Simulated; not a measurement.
Hydrogen abstraction

Start structure (CH₇OSi, doublet), relaxed at PBE0-D4/def2-TZVP:

```xyz
10
angstrom
H 1.1199 -1.2434 -0.5633
Si 1.3994 0.0620 -1.2018
O 0.3504 1.1331 -0.5119
C -1.8143 -0.6027 1.6778
H 1.1912 -0.0336 -2.6726
H 2.8149 0.4555 -0.9618
H 0.3841 2.0446 -0.8038
H -1.4692 -0.8570 2.6697
H -2.7365 -1.0295 1.3102
H -1.2401 0.0710 1.0574
```

The step: SiH₄O ([OH][SiH3]) + CH₃ → SiH₃O ([OH][SiH2]) + CH₄; bonds formed: H1–C4; bonds broken: H1–Si2. Computed with an electronic-structure code (basis: def2-TZVPP and def2-QZVPP); correlated methods freeze the cores; orbitals are unrestricted. Extrapolation: Hartree–Fock as exp(−7.88 √X), correlation as X^−2.97. Energies below are by CCSD(T) at an estimated basis limit (MP2 extrapolated from triple and quadruple zeta, plus CCSD(T) − MP2 in triple zeta).

Problem. What are the electronic barrier and the energy of the step, from the start structure to the end structure? (An estimate is asked for; the value comes from the calculation.)

Solution. The calculation gives: Barrier 10.93 kcal/mol; step energy -14.91 kcal/mol (downhill); reverse barrier, their difference, 25.83 kcal/mol. Barrier and step energy count from the start structure, the reverse barrier from the end structure.

The saddle point: One imaginary mode of 955i cm⁻¹.
```
  pair  start (Å)  saddle (Å)  end (Å)
 H1–C4       3.75        1.59     1.09
H1–Si2       1.48        1.61     3.49
```

Zero-point energy (harmonic, PBE0-D4): ZPE is 43.43 kcal/mol at the start and 42.75 kcal/mol at the saddle, so the barrier goes from 10.93 to 10.24 kcal/mol.

T1 diagnostic: at most 0.014. ⟨S²⟩ of the unrestricted Hartree–Fock references: 0.75 to 0.78 (a pure state has 0.75).

Radical steps of this kind take place in plasma deposition and etching.

Labels in which every atom is bracketed show which atoms are joined, not bond orders.

For scale, one of the runs: CCSD(T)/def2-TZVPP, 202 basis functions, launched by `dft run in.yaml --threads 4 --pin off --events-out ev --progress --plain --max-ram 9574MiB`. Hardware: 4 CPU threads of a Oxide Virtual Turin-like, shared host. Wall time 64 s; peak host memory 6.5 GiB.
